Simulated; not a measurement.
fcc Sr, treated with PBE (plane waves, PAW).

A relaxed, unreconstructed slab of the (210) face has 10 atoms, two equal faces of 40.762 Å² each and an energy of -35440.1104 eV. A bulk cell of 10 atoms with the same orientation and in-plane k mesh has -35442.2168 eV. Energies are extrapolated to zero smearing.

Settings: plane-wave cutoff 500 eV, 10×10×1 k mesh (along the axes of the cell as run), Fermi–Dirac smearing 0.1 eV, scalar-relativistic PAW data made under PBE.

Worked out: γ = (E_slab − N E_bulk per atom)/2A = [-35440.1104 − 10 × (-35442.2168/10)]/(2 × 40.762) = 0.0258 eV/Å². With 16.022 J/m² per eV/Å² this is 0.41 J/m², or 1.05 eV per surface cell and face.

The program is an electronic-structure code.
